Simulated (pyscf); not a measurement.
Addition across a multiple bond or ene-type step: H₂B–F + H₂C=CH₂ → H₃C–CH₂–BH–F

Gas phase, singlet surface, charge 0. Bonds broken: B1–H3. Bonds formed: B1–C5, H3–C6. PySCF, gas phase, ωB97X-D3(BJ)/def2-SVP geometries. MP2 and CC: frozen core, UHF for open shells. ΔMP2 is the change of the MP2 total energy from the triple- to the quadruple-zeta basis.

Transition state (Å):

```xyz
10

B     -1.1212    -0.9777     1.0539
F     -2.3750    -0.7898     1.6164
H     -0.1931    -0.6504     1.8267
H     -0.7769    -2.0781     0.6795
C     -1.0142    -0.0745    -0.4515
C     -0.3303     0.5924     0.5669
H     -0.4604    -0.5878    -1.2392
H     -2.0570     0.1772    -0.6561
H      0.7621     0.6195     0.5915
H     -0.8383     1.3399     1.1822
```

One imaginary mode, 560i cm⁻¹; descent along it reached the two sides named, in the forms told below.

| bond | change | reactant side (Å) | saddle | product side |
|---|---|---|---|---|
| B1–H3 | breaks | 1.210 | 1.251 | 2.8 |
| B1–C5 | forms | 2.7 | 1.759 | 1.573 |
| H3–C6 | forms | 2.8 | 1.775 | 1.076 |

Electronic energies relative to the separated reactants (kJ/mol):

```
level                             barrier  reaction energy  reverse barrier
--------------------------------  -------  ---------------  ---------------
ωB97X-D3(BJ)/def2-TZVP                6.5           -166.1            172.6
PBE/def2-TZVP                       -20.2           -159.1            138.8
r²SCAN/def2-TZVP                    -17.3           -165.6            148.3
B3LYP-D3(BJ)/def2-TZVP               17.5           -148.5            165.9
PBE0-D3(BJ)/def2-TZVP               -19.9           -174.6            154.7
M06-2X/def2-TZVP                      3.3           -157.9            161.1
ωB97M-D3(BJ)/def2-TZVP                9.1           -158.0            167.1
HF/def2-TZVP                         98.4           -129.3            227.7
MP2/def2-QZVPP                        8.6           -160.7            169.3
CCSD/def2-TZVPP                      31.7           -150.9            182.6
CCSD(T)/def2-TZVPP                   21.7           -150.5            172.2
CCSD(T)/def2-TZVPP + ΔMP2(QZVPP)     20.7           -151.3            172.0
```

With CCSD(T)/def2-TZVPP + ΔMP2(QZVPP) energies and thermal terms (ideal gas, 1 atm, RRHO with modes under 100 cm⁻¹ raised to 100, one conformer, R ln 2 for rigid chiral ones), in kJ/mol:

```csv
T (K),ΔH‡,ΔG‡,ΔH,ΔG
298,25.7,72.3,-137.8,-95.9
600,25.8,119.7,-136.1,-54.0
900,27.7,166.2,-132.7,-13.6
1200,30.2,212.0,-128.6,+25.5
```

On the reactant side the descent ends in a complex, 17.1 kJ/mol under the separated species and 23.6 kJ/mol under the saddle at ωB97X-D3(BJ)/def2-TZVP. At PBE, r²SCAN, PBE0-D3(BJ) the saddle lies under the separated reactants, which points to a path from their complex (located at ωB97X-D3(BJ) alone). At the saddle there is also a short B–C contact that neither side keeps. H₃C–CH₂–BH–F lies 66.4 kJ/mol over its isomer H₃C–B(CH₃)–F, and others may lie lower still (electronic energy, ωB97M-D3(BJ)). The structure used for H₃C–CH₂–BH–F keeps one small imaginary mode (26i cm⁻¹), so it isn't a strict minimum, and ΔH and ΔG are approximate to that extent. This is the saddle that the search found; another between the same sides may lie lower. The CCSD(T) − MP2 part came from the unnamed code, without density fitting, on the same reference.
